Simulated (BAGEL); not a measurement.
**H2S2 (SMILES SS): HF/6-31G(d) (density fitting with cc-pvqz-jkfit, spherical functions)**

What is the vertical ionisation energy of H2S2 at HF/6-31G* (density fitting with cc-pvqz-jkfit, spherical functions)? 

The results are computed with BAGEL 1.2.2.

7 further runs of the same task are left out: 7 set aside as unsound or not needed.

## (1) The molecule

The species is H2S2 (4 atoms), meant as a singlet with charge 0. As SMILES, `SS`. The coordinates come from a PBE0-D4/def2-TZVP relaxation.

Bond lengths: S1–S2 2.046 Å, S1–H3 1.347 Å, S2–H4 1.347 Å. Angles: S1–S2–H4 98.6°, S2–S1–H3 98.6°.

## (2) The energy at HF/6-31G(d) (density fitting with cc-pvqz-jkfit, spherical functions)

Contents of calc.json:

```json
{ "bagel" : [

{
  "title" : "molecule",
  "basis" : "6-31gs.json",
  "df_basis" : "cc-pvqz-jkfit",
  "angstrom" : true,
  "geometry" : [
    { "atom" : "S", "xyz" : [       0.784480,      -0.789210,       0.166690 ] },
    { "atom" : "S", "xyz" : [       0.060220,       1.121560,       0.067360 ] },
    { "atom" : "H", "xyz" : [      -0.225420,      -1.352590,       0.856880 ] },
    { "atom" : "H", "xyz" : [      -0.619290,       1.020250,      -1.090950 ] }
  ]
},

{ "title" : "hf" },

{ "title" : "print", "file" : "orbitals.molden", "orbitals" : true }

]}
```

The basis set 6-31G* is read from a file made from the Basis Set Exchange's data (not shown).

On the command line:

```console
$ BAGEL_NUM_THREADS=1 BAGEL calc.json > calc.out
```

The log of the run:

```text
* using 1 threads per process

  ===============================================================
  ===============================================================

  *** Geometry ***

  { "atom" : "S", "xyz" : [      1.482452,     -1.491391,      0.314998 ] },
  { "atom" : "S", "xyz" : [      0.113799,      2.119441,      0.127292 ] },
  { "atom" : "H", "xyz" : [     -0.425982,     -2.556025,      1.619269 ] },
  { "atom" : "H", "xyz" : [     -1.170288,      1.927993,     -2.061597 ] },

  Number of auxiliary basis functions:      398

  Since a DF basis is specified, we compute 2- and 3-index integrals:
    o Being stored without compression. Storage requirement is 0.005 GB

  Number of basis functions:       40
  Number of electrons      :       34

    * METHOD: MOLECULE                             0.12

  *** RHF ***

  === Nuclear Repulsion ===
    85.4431433822

      * DIIS with orbital gradients will be used.

  === RHF iteration (6-31gs.json) ===
      0       -796.14214665          0.01215461           0.02
      1       -796.16843867          0.00302358           0.02
      2       -796.17039111          0.00093739           0.02
      3       -796.17060967          0.00013174           0.02
      4       -796.17061728          0.00003982           0.02
      5       -796.17061785          0.00001070           0.02
      6       -796.17061795          0.00000437           0.02
      7       -796.17061797          0.00000145           0.02
      8       -796.17061797          0.00000044           0.02
      9       -796.17061797          0.00000010           0.02
     10       -796.17061797          0.00000003           0.02
     11       -796.17061797          0.00000001           0.02
    * SCF iteration converged.

    * Permanent dipole moment:
           (    0.543104,     0.213682,     0.150486) a.u.

    * METHOD: HF                                   0.27

    * METHOD: PRINT                                0.00

  ===============================================================
```

It took 0.52 s on 1 thread of Arm Neoverse V1, shared host.

## (3) The doublet cation, same level

Contents of calc.json:

```json
{ "bagel": [

{
  "title": "molecule",
  "basis": "6-31gs.json",
  "df_basis": "cc-pvqz-jkfit",
  "angstrom": true,
  "geometry": [
    { "atom": "S", "xyz": [       0.784480,      -0.789210,       0.166690 ] },
    { "atom": "S", "xyz": [       0.060220,       1.121560,       0.067360 ] },
    { "atom": "H", "xyz": [      -0.225420,      -1.352590,       0.856880 ] },
    { "atom": "H", "xyz": [      -0.619290,       1.020250,      -1.090950 ] }
  ]
},

{ "title": "uhf", "charge": 1, "nopen": 1 },

{ "title": "print", "file": "orbitals.molden", "orbitals": true }

]}
```

The basis set 6-31G* is read from a file made from the Basis Set Exchange's data (not shown).

On the command line:

```console
$ BAGEL_NUM_THREADS=1 BAGEL calc.json > calc.out
```

The log of the run:

```text
* using 1 threads per process

  ===============================================================
  ===============================================================

  *** Geometry ***

  { "atom" : "S", "xyz" : [      1.482452,     -1.491391,      0.314998 ] },
  { "atom" : "S", "xyz" : [      0.113799,      2.119441,      0.127292 ] },
  { "atom" : "H", "xyz" : [     -0.425982,     -2.556025,      1.619269 ] },
  { "atom" : "H", "xyz" : [     -1.170288,      1.927993,     -2.061597 ] },

  Number of auxiliary basis functions:      398

  Since a DF basis is specified, we compute 2- and 3-index integrals:
    o Being stored without compression. Storage requirement is 0.005 GB

  Number of basis functions:       40
  Number of electrons      :       34

    * METHOD: MOLECULE                             0.11

  *** Open-shell HF ***

  === Nuclear Repulsion ===
    85.4431433822

      * DIIS with orbital gradients will be used.

  === UHF iteration (6-31gs.json) ===
      0       -795.75286701          0.03122077           0.03
      1       -795.80920570          0.00917810           0.03
      2       -795.81448149          0.00290915           0.03
      3       -795.81550325          0.00117746           0.03
      4       -795.81619237          0.00063411           0.03
      5       -795.81655132          0.00047251           0.03
      6       -795.81693671          0.00025116           0.03
      7       -795.81703341          0.00014322           0.03
      8       -795.81705825          0.00005693           0.03
      9       -795.81706092          0.00001898           0.03
     10       -795.81706152          0.00001033           0.03
     11       -795.81706174          0.00000627           0.03
     12       -795.81706189          0.00000592           0.03
     13       -795.81706189          0.00000592           0.03
     14       -795.81706189          0.00000610           0.03
     15       -795.81706186          0.00000493           0.03
     16       -795.81706187          0.00000383           0.03
     17       -795.81706187          0.00000199           0.03
     18       -795.81706187          0.00000098           0.03
     19       -795.81706188          0.00000038           0.03
     20       -795.81706188          0.00000017           0.03
     21       -795.81706188          0.00000008           0.03
     22       -795.81706188          0.00000003           0.03
     23       -795.81706188          0.00000003           0.03
     24       -795.81706188          0.00000002           0.03
     25       -795.81706188          0.00000002           0.03
     26       -795.81706188          0.00000002           0.03
     27       -795.81706188          0.00000002           0.03
     28       -795.81706188          0.00000001           0.03
     29       -795.81706188          0.00000002           0.03
     30       -795.81706188          0.00000001           0.03
    * SCF iteration converged.

    * S^2 (UHF) is 0.8021

    * Permanent dipole moment:
           (    0.788362,     0.310173,     0.218447) a.u.

    * METHOD: UHF                                  1.03

    * METHOD: PRINT                                0.00

  ===============================================================
```

Run time: 1.3 s. Hardware: 1 thread of Arm Neoverse V1, shared host.

## (4) Results

At HF/6-31G* (density fitting with cc-pvqz-jkfit, spherical functions):

| quantity | value |
| --- | --- |
| singlet H2S2: total energy | -796.17062 Eh |
| singlet H2S2: dipole moment | 1.53 D |
| singlet H2S2: HOMO energy | -10.50 eV |
| singlet H2S2: LUMO energy | 2.91 eV |
| singlet H2S2: HOMO–LUMO gap | 13.40 eV |
| doublet cation: total energy | -795.81706 Eh |
| doublet cation: ⟨S²⟩ | 0.802 |
| vertical ionisation energy (to the doublet cation) | 9.621 eV |

What this shows: Removing an electron at fixed nuclei costs 9.62 eV (928 kJ/mol). −ε(HOMO) before ionisation, 10.50 eV, is 0.87 eV above this ionisation energy.
